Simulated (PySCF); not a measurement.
**What binds to formic acid, and how strongly**

Gas-phase complexes of formic acid, each in one structure from a short search with a few starts, optimised by PBE0-D3(BJ)/def2-SVPD or PBE0-D3(BJ)/def2-TZVPD; other ways of binding may lie lower. Energies in kcal/mol, CCSD(T) at its estimated basis limit, counterpoise-corrected (PySCF): interaction is complex less parts frozen as they stand in it. Contacts are written partner···formic acid; electrostatic, Pauli and orbital are terms of the uncorrected MP2 energy, whose rest is dispersion or correlation. The CCSD(T) estimate is Hartree-Fock/aug-cc-pVQZ, plus the MP2 correlation part extrapolated as X⁻³ from aug-cc-pVTZ and aug-cc-pVQZ, plus CCSD(T) less MP2 in aug-cc-pVDZ; noble-gas cores are frozen. It isn't the exact limit.

1 other partner is left out, for which the search missed the form known or expected to bind best.

No frequency run checks that these structures are minima.

(1) Order these partners of formic acid by interaction energy, strongest first: ammonia, phosphine, hydrogen cyanide, water, dinitrogen, hydrogen sulfide.

## Answers

(1) ammonia (-12.7), water (-11.0), hydrogen cyanide (-6.2), hydrogen sulfide (-5.6), phosphine (-4.7), dinitrogen (-2.0).
```
         partner  contact  distance (Å)  interaction  electrostatic  Pauli  orbital
         ammonia    N···H          1.69        -12.7          -25.6   29.2    -12.9
           water    O···H          1.74        -11.0          -22.9   24.5     -9.4
hydrogen cyanide    N···H          1.85         -6.2          -10.3   11.7     -5.1
hydrogen sulfide    S···H          2.36         -5.6          -10.0   12.9     -4.8
       phosphine    P···H          2.39         -4.7           -9.2   11.9     -4.4
      dinitrogen    N···H          2.20         -2.0           -2.4    3.1     -1.2
```

Time and hardware: 6 timed runs behind this (inputs of 7 to 9 atoms) took 2.4 to 8.3 min of wall time each (median 6.2 min), on one thread of various AMD EPYC, Arm Neoverse and Intel Xeon processors. The hosts were shared with other jobs, which can slow a run.
